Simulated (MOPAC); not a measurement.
# A workflow on C2ClF3 (SMILES FC(F)=C(F)Cl)

Wanted: energy and forces (PM6), then energy and forces (PM6), then energy and gradient (PM6), then energy and forces (PM6), then energy and forces (PM6), then energy and gradient (PM6), then energy and forces (PM6) of C2ClF3. The setting varied is the surface segments. 

The calculation is run with MOPAC 23.2.5.

## 1. The molecule

The species is C2ClF3 (6 atoms), meant as a singlet with charge 0. SMILES: `FC(F)=C(F)Cl`. Geometry: relaxed at PBE0-D4/def2-TZVP.

Bond lengths: F1–C2 1.308 Å, C2–F3 1.307 Å, C2–C4 1.324 Å, C4–F5 1.324 Å, C4–Cl6 1.693 Å. Angles: F1–C2–F3 112.6°, F1–C2–C4 123.3°, F3–C2–C4 124.1°, C2–C4–F5 120.3°, C2–C4–Cl6 123.9°, F5–C4–Cl6 115.8°.

## 2. Energy and forces at PM6 (COSMO water, surface segments 12) (run 1)

Input file job.mop:

```
PM6 NSPA=12 GRADIENTS 1SCF DISP EPS=78.4 SINGLET AUX(PRECISION=9) THREADS=1
C2ClF3, PM6

F     0.000000  0    0.000000  0    0.000000  0   0   0   0
C     1.308474  1    0.000000  0    0.000000  0   1   0   0
F     1.306727  1  112.568420  1    0.000000  0   2   1   0
C     1.324154  1  124.085910  1  179.997590  1   2   3   1
F     1.324339  1  120.286420  1 -179.997740  1   4   2   3
Cl    1.692800  1  123.921820  1   -0.003940  1   4   2   3
```

Started as:

```console
$ mopac job.mop
```

job.out:

```text
MOPAC v23.2.5
PM6 CALCULATION RESULTS
[...]
           Empirical Formula: C2 F3 Cl  =     6 atoms
      MOLECULAR POINT GROUP   :   Cs
[...]
     SCF FIELD WAS ACHIEVED
[...]
     *    WARNING - An energy term is incorrect or missing!
     *    FINAL HEAT OF FORMATION     =   -129.92366 KCAL/MOL
     *    SUM OF CONTRIBUTIONS TO HoF =   -129.95898 KCAL/MOL
     *                     DIFFERENCE =      0.03531 KCAL/MOL
          VAN DER WAALS AREA      =        113.22 SQUARE ANGSTROMS
          TOTAL ENERGY            =      -1911.95640 EV
          ELECTRONIC ENERGY       =      -1650.13907 EV
          CORE-CORE REPULSION     =       -261.81732 EV
          DIELECTRIC ENERGY       =         -0.02617 EV
          COSMO AREA              =        113.22 SQUARE ANGSTROMS
          COSMO VOLUME            =         98.94 CUBIC ANGSTROMS
          GRADIENT NORM           =         52.80911          =       21.55923 PER ATOM
[...]
          NO. OF FILLED LEVELS    =         18
[...]
                             CARTESIAN COORDINATES
   1    F        0.000000000     0.000000000     0.000000000
   2    C        1.308474000     0.000000000     0.000000000
   3    F        1.809978069     1.206660317     0.000000000
   4    C        2.036346700    -1.106157830    -0.000046128
   5    F        1.448163460    -2.292713460    -0.000087545
   6   Cl        3.729061107    -1.123179857    -0.000208745
           Empirical Formula: C2 F3 Cl  =     6 atoms
      MOLECULAR POINT GROUP   :   Cs
[...]
              NET ATOMIC CHARGES AND DIPOLE CONTRIBUTIONS
  ATOM NO.   TYPE          CHARGE      No. of ELECS.   s-Pop       p-Pop       d-Pop
    1          F          -0.087512        7.0875     1.96771     5.11980
    2          C           0.235034        3.7650     1.11317     2.65179
    3          F          -0.083460        7.0835     1.96747     5.11599
    4          C          -0.022607        4.0226     1.10900     2.91361
    5          F          -0.068897        7.0689     1.96927     5.09963
    6         Cl           0.027442        6.9726     1.98905     4.97632     0.00719
 DIPOLE           X         Y         Z       TOTAL
 POINT-CHG.     0.543     0.247     0.000     0.596
 HYBRID        -0.164     0.016     0.000     0.165
 SUM            0.378     0.263     0.000     0.461
[...]
 * JOB ENDED NORMALLY *
[...]
```

Run time: 0.04 s. Hardware: 1 thread of Arm Neoverse N1, shared host.

## 3. Energy and gradient at PM6 (COSMO water, surface segments 32) (run 2)

Input file input.mop:

```
nspa=32 charge=0 gradients 1scf singlet eps=78.4 disp pm6 aux(precision=6) threads=1
job C2ClF3
FC(F)=C(F)Cl
F     0.000000  0    0.000000  0    0.000000  0   0   0   0
C     1.308474  1    0.000000  0    0.000000  0   1   0   0
F     1.306727  1  112.568420  1    0.000000  0   2   1   0
C     1.324154  1  124.085910  1  179.997590  1   2   3   1
F     1.324339  1  120.286420  1 -179.997740  1   4   2   3
Cl    1.692800  1  123.921820  1   -0.003940  1   4   2   3
```

Started as:

```console
$ mopac input.mop
```

input.out:

```text
MOPAC v23.2.5
PM6 CALCULATION RESULTS
[...]
           Empirical Formula: C2 F3 Cl  =     6 atoms
      MOLECULAR POINT GROUP   :   Cs
[...]
     SCF FIELD WAS ACHIEVED
[...]
     *    WARNING - An energy term is incorrect or missing!
     *    FINAL HEAT OF FORMATION     =   -129.85771 KCAL/MOL
     *    SUM OF CONTRIBUTIONS TO HoF =   -129.89302 KCAL/MOL
     *                     DIFFERENCE =      0.03531 KCAL/MOL
          VAN DER WAALS AREA      =        113.22 SQUARE ANGSTROMS
          TOTAL ENERGY            =      -1911.95354 EV
          ELECTRONIC ENERGY       =      -1666.30117 EV
          CORE-CORE REPULSION     =       -245.65237 EV
          DIELECTRIC ENERGY       =         -0.02297 EV
          COSMO AREA              =        113.22 SQUARE ANGSTROMS
          COSMO VOLUME            =         98.94 CUBIC ANGSTROMS
          GRADIENT NORM           =         52.86687          =       21.58281 PER ATOM
[...]
          NO. OF FILLED LEVELS    =         18
[...]
                             CARTESIAN COORDINATES
   1    F        0.000000000     0.000000000     0.000000000
   2    C        1.308474000     0.000000000     0.000000000
   3    F        1.809978069     1.206660317     0.000000000
   4    C        2.036346700    -1.106157830    -0.000046128
   5    F        1.448163460    -2.292713460    -0.000087545
   6   Cl        3.729061107    -1.123179857    -0.000208745
           Empirical Formula: C2 F3 Cl  =     6 atoms
      MOLECULAR POINT GROUP   :   Cs
[...]
              NET ATOMIC CHARGES AND DIPOLE CONTRIBUTIONS
  ATOM NO.   TYPE          CHARGE      No. of ELECS.   s-Pop       p-Pop       d-Pop
    1          F          -0.087042        7.0870     1.96772     5.11933
    2          C           0.231525        3.7685     1.11327     2.65521
    3          F          -0.083168        7.0832     1.96747     5.11569
    4          C          -0.020702        4.0207     1.10922     2.91148
    5          F          -0.068724        7.0687     1.96928     5.09945
    6         Cl           0.028111        6.9719     1.98903     4.97567     0.00719
 DIPOLE           X         Y         Z       TOTAL
 POINT-CHG.     0.555     0.233     0.000     0.602
 HYBRID        -0.164     0.016     0.000     0.165
 SUM            0.391     0.250     0.000     0.464
[...]
 * JOB ENDED NORMALLY *
[...]
```

Run time: 0.04 s. Hardware: 1 thread of Arm Neoverse N1, shared host.

Runs 3 to 5 aren't shown in full; the table further down has their settings and results.

## 4. Energy and forces at PM6 (COSMO water, surface segments 162) (run 6)

Input file run.mop:

```
NSPA=162 GRADIENTS 1SCF DISP EPS=78.4 PM6 THREADS=1 AUX(PRECISION=6)
gradient of C2ClF3

F     0.000000  0    0.000000  0    0.000000  0   0   0   0
C     1.308474  1    0.000000  0    0.000000  0   1   0   0
F     1.306727  1  112.568420  1    0.000000  0   2   1   0
C     1.324154  1  124.085910  1  179.997590  1   2   3   1
F     1.324339  1  120.286420  1 -179.997740  1   4   2   3
Cl    1.692800  1  123.921820  1   -0.003940  1   4   2   3
```

Started as:

```console
$ mopac run.mop
```

run.out:

```text
MOPAC v23.2.5
PM6 CALCULATION RESULTS
[...]
           Empirical Formula: C2 F3 Cl  =     6 atoms
      MOLECULAR POINT GROUP   :   Cs
[...]
     SCF FIELD WAS ACHIEVED
[...]
     *    WARNING - An energy term is incorrect or missing!
     *    FINAL HEAT OF FORMATION     =   -129.80394 KCAL/MOL
     *    SUM OF CONTRIBUTIONS TO HoF =   -129.83925 KCAL/MOL
     *                     DIFFERENCE =      0.03531 KCAL/MOL
          VAN DER WAALS AREA      =        113.22 SQUARE ANGSTROMS
          TOTAL ENERGY            =      -1911.95120 EV
          ELECTRONIC ENERGY       =      -1671.65647 EV
          CORE-CORE REPULSION     =       -240.29473 EV
          DIELECTRIC ENERGY       =         -0.02043 EV
          COSMO AREA              =        113.22 SQUARE ANGSTROMS
          COSMO VOLUME            =         98.94 CUBIC ANGSTROMS
          GRADIENT NORM           =         52.87250          =       21.58511 PER ATOM
[...]
          NO. OF FILLED LEVELS    =         18
[...]
                             CARTESIAN COORDINATES
   1    F        0.000000000     0.000000000     0.000000000
   2    C        1.308474000     0.000000000     0.000000000
   3    F        1.809978069     1.206660317     0.000000000
   4    C        2.036346700    -1.106157830    -0.000046128
   5    F        1.448163460    -2.292713460    -0.000087545
   6   Cl        3.729061107    -1.123179857    -0.000208745
           Empirical Formula: C2 F3 Cl  =     6 atoms
      MOLECULAR POINT GROUP   :   Cs
[...]
              NET ATOMIC CHARGES AND DIPOLE CONTRIBUTIONS
  ATOM NO.   TYPE          CHARGE      No. of ELECS.   s-Pop       p-Pop       d-Pop
    1          F          -0.086714        7.0867     1.96772     5.11899
    2          C           0.228907        3.7711     1.11334     2.65775
    3          F          -0.082928        7.0829     1.96748     5.11545
    4          C          -0.018960        4.0190     1.10932     2.90964
    5          F          -0.068519        7.0685     1.96928     5.09924
    6         Cl           0.028213        6.9718     1.98901     4.97559     0.00719
 DIPOLE           X         Y         Z       TOTAL
 POINT-CHG.     0.561     0.222     0.000     0.603
 HYBRID        -0.164     0.017    -0.000     0.165
 SUM            0.397     0.239    -0.000     0.463
[...]
 * JOB ENDED NORMALLY *
[...]
```

Run time: 0.04 s. Hardware: 1 thread of Arm Neoverse N1, shared host.

## 5. Energy and forces at PM6 (COSMO water, surface segments 252) (run 7)

Edit input.mop of step 3 so:

```diff
@@ -1,4 +1,4 @@
-nspa=32 charge=0 gradients 1scf singlet eps=78.4 disp pm6 aux(precision=6) threads=1
-job C2ClF3
-FC(F)=C(F)Cl
+PM6 SINGLET NSPA=252 GRADIENTS 1SCF EPS=78.4 DISP AUX(PRECISION=6) T=10M THREADS=1
+C2ClF3, PM6
+
 F     0.000000  0    0.000000  0    0.000000  0   0   0   0
```

Started as:

```console
$ mopac input.mop
```

input.out:

```text
MOPAC v23.2.5
PM6 CALCULATION RESULTS
[...]
           Empirical Formula: C2 F3 Cl  =     6 atoms
      MOLECULAR POINT GROUP   :   Cs
[...]
     SCF FIELD WAS ACHIEVED
[...]
     *    WARNING - An energy term is incorrect or missing!
     *    FINAL HEAT OF FORMATION     =   -129.79911 KCAL/MOL
     *    SUM OF CONTRIBUTIONS TO HoF =   -129.83443 KCAL/MOL
     *                     DIFFERENCE =      0.03531 KCAL/MOL
          VAN DER WAALS AREA      =        113.22 SQUARE ANGSTROMS
          TOTAL ENERGY            =      -1911.95099 EV
          ELECTRONIC ENERGY       =      -1673.52121 EV
          CORE-CORE REPULSION     =       -238.42978 EV
          DIELECTRIC ENERGY       =         -0.02021 EV
          COSMO AREA              =        113.22 SQUARE ANGSTROMS
          COSMO VOLUME            =         98.94 CUBIC ANGSTROMS
          GRADIENT NORM           =         52.87384          =       21.58565 PER ATOM
[...]
          NO. OF FILLED LEVELS    =         18
[...]
                             CARTESIAN COORDINATES
   1    F        0.000000000     0.000000000     0.000000000
   2    C        1.308474000     0.000000000     0.000000000
   3    F        1.809978069     1.206660317     0.000000000
   4    C        2.036346700    -1.106157830    -0.000046128
   5    F        1.448163460    -2.292713460    -0.000087545
   6   Cl        3.729061107    -1.123179857    -0.000208745
           Empirical Formula: C2 F3 Cl  =     6 atoms
      MOLECULAR POINT GROUP   :   Cs
[...]
              NET ATOMIC CHARGES AND DIPOLE CONTRIBUTIONS
  ATOM NO.   TYPE          CHARGE      No. of ELECS.   s-Pop       p-Pop       d-Pop
    1          F          -0.086697        7.0867     1.96772     5.11898
    2          C           0.228798        3.7712     1.11335     2.65785
    3          F          -0.082882        7.0829     1.96748     5.11541
    4          C          -0.018954        4.0190     1.10933     2.90962
    5          F          -0.068496        7.0685     1.96928     5.09921
    6         Cl           0.028231        6.9718     1.98901     4.97557     0.00719
 DIPOLE           X         Y         Z       TOTAL
 POINT-CHG.     0.561     0.222     0.000     0.604
 HYBRID        -0.164     0.017     0.000     0.165
 SUM            0.397     0.239     0.000     0.464
[...]
 * JOB ENDED NORMALLY *
[...]
```

It took 0.06 s on 1 thread of Arm Neoverse N1, shared host.

## 6. Overview of the runs

| run | level | surface segments | heat of formation (kcal/mol) | dipole moment (D) | HOMO energy (eV) | LUMO energy (eV) | wall time |
| --- | --- | --- | --- | --- | --- | --- | --- |
| 1 | PM6 (COSMO water, surface segments 12) | 12 | -129.92 | 0.46 | -10.43 | -0.38 | 0.04 s |
| 2 | PM6 (COSMO water, surface segments 32) | 32 | -129.86 | 0.46 | -10.41 | -0.37 | 0.04 s |
| 3 | PM6 (COSMO water, surface segments 42) | 42 | -129.84 | 0.46 | -10.41 | -0.37 | 0.04 s |
| 4 | PM6 (COSMO water, surface segments 92) | 92 | -129.81 | 0.46 | -10.41 | -0.37 | 0.04 s |
| 5 | PM6 (COSMO water, surface segments 122) | 122 | -129.81 | 0.46 | -10.41 | -0.37 | 0.04 s |
| 6 | PM6 (COSMO water, surface segments 162) | 162 | -129.80 | 0.46 | -10.41 | -0.37 | 0.04 s |
| 7 | PM6 (COSMO water, surface segments 252) | 252 | -129.80 | 0.46 | -10.41 | -0.37 | 0.06 s |

Convergence of the heat of formation of singlet C2ClF3 with the surface segments, against the last point:

```csv
surface segments,from the last (mEh),wall time
12,-0.198,0.04 s
32,-0.093,0.04 s
42,-0.062,0.04 s
92,-0.016,0.04 s
122,-0.009,0.04 s
162,-0.008,0.04 s
252,+0.000,0.06 s
```

Convergence of the HOMO energy of singlet C2ClF3 with the surface segments, against the last point:

```
surface segments  from the last (eV)  wall time
              12             -0.0170     0.04 s
              32             -0.0050     0.04 s
              42             -0.0050     0.04 s
              92             -0.0040     0.04 s
             122             -0.0020     0.04 s
             162             -0.0010     0.04 s
             252             +0.0000     0.06 s
```

## 7. Summary of results

| quantity | value |
| --- | --- |
| run 7, PM6: total energy | -70.26290 Eh |
| run 7, PM6: dipole moment | 0.46 D |
| run 7, PM6: HOMO energy | -10.41 eV |
| run 7, PM6: LUMO energy | -0.37 eV |
| run 7, PM6: HOMO–LUMO gap | 10.04 eV |
| run 7, PM6: heat of formation | -129.8 kcal/mol |

**Reading.** For the heat of formation of singlet C2ClF3 to stay within 0.1 mEh of the last point, 32 is the first point of the series from which all later ones do (0.04 s against 0.06 s). For the HOMO energy of singlet C2ClF3 to stay within 0.01 eV of the last point, 32 is the first point of the series from which all later ones do (0.04 s against 0.06 s). Over the runs the total energy spans 0.005 eV. All runs together took 0.3 s, the longest 0.06 s.
